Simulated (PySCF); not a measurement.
## Core binding energy against partial charge

C3H2ClF.
SMILES with atom numbers: `[F:1][C:2]1=[C:3]([Cl:4])[CH2:5]1`

Binding energies: delta-SCF UKS SCAN, pcX-2 on the ionised atom, pcseg-1 elsewhere, spin-free X2C (PySCF). Charges: PBE0/pcSseg-1 ground-state density, for the ionised atom.

```
atom          environment  C 1s (eV)  Mulliken (e)  IAO (e)  Hirshfeld (e)  ESP (e)
  C5       allylic carbon     291.80        -0.167   -0.259         -0.084   -0.204
  C3  vinylic C–Cl carbon     292.40        -0.116   -0.118         -0.025   -0.085
  C2   vinylic C–F carbon     293.39        +0.292   +0.281         +0.077   +0.229
```

Task: Give the correlation coefficient and slope of binding energy on charge for each scheme.

Result: Hirshfeld: r = 1.00, slope 9.9 eV per e; ESP: r = 0.99, slope 3.6 eV per e; IAO: r = 0.99, slope 2.8 eV per e; Mulliken: r = 0.96, slope 3.1 eV per e. On 3 points no scheme stands out.

Task: The point-charge model writes a binding energy as kq + V + constant, with V the potential of the other atoms' charges at the site. What does it give with the IAO charges?

Result: V = Σ 14.40 eV Å × q/r over all other atoms: +3.99 eV at C5, +1.54 eV at C3, -4.27 eV at C2. Fitting binding energy − V to q gives k = 18.0 eV per e and leaves an rms residual of 0.22 eV, against 0.09 eV for the fit on q alone. The model has no term for differences in relaxation between sites.

Geometry: PBE0-D3(BJ)/def2-SVP; no solvent, vibrations or thermal averaging.

Timing: of two timed runs behind this (inputs of 7 atoms), the shorter took 4.4 s of wall time and the longer 14 s, on one thread (processor not recorded). For example: PBE0/pcSseg-1 NMR shielding, 4.4 s.
